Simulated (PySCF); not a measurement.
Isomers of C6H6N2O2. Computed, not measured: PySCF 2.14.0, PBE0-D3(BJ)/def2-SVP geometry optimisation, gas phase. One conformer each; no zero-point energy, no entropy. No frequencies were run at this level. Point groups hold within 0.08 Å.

Question: Order them by energy at this level, lowest first, and give relative energies in kcal/mol.
A. `[CH3:1][O:2][C@H:3]([C:4]#[N:5])[c:6]1[cH:7][n:8][o:9][cH:10]1` with C1–O2–C3–C4 -65°, O2–C3–C6–C7 63°
B. `NC1=CC=C([N+](=O)[O-])C=C1` (nitroaniline)
C. `[CH3:1][O:2][C:3](=[O:4])[c:5]1[cH:6][cH:7][n:8][n:9][cH:10]1` with C1–O2–C3–O4 0°, O2–C3–C5–C6 0°

Answer: C (0.0), B (23.3), A (46.3).

As drawn, the lowest has a C=O bond, an N–N linkage and a C(=O)–O unit, which the highest lacks; the highest has a C≡N group and an N–O linkage, which the lowest lacks.

```
                 SMILES      E (Eh)  E rel (kcal/mol)  dipole (D)  point group       A, B, C (MHz)
        COC(=O)c1ccnnc1  -491.26374               0.0        5.17      near Cs  3741, 843.0, 691.0
Nc1ccc([N+](=O)[O-])cc1  -491.22660              23.3        7.37     near C2v  3955, 827.1, 684.1
    CO[C@H](C#N)c1cnoc1  -491.18991              46.3        4.16           C1  2561, 868.5, 758.4
```

Time and hardware: 3 timed runs behind this (PBE0-D3(BJ)/def2-SVP geometry optimisation; inputs of 16 atoms) took 2.2 to 4.4 min of wall time each, on one thread of Arm Neoverse V1 (where recorded). Some hosts were shared with other jobs, which can slow a run.
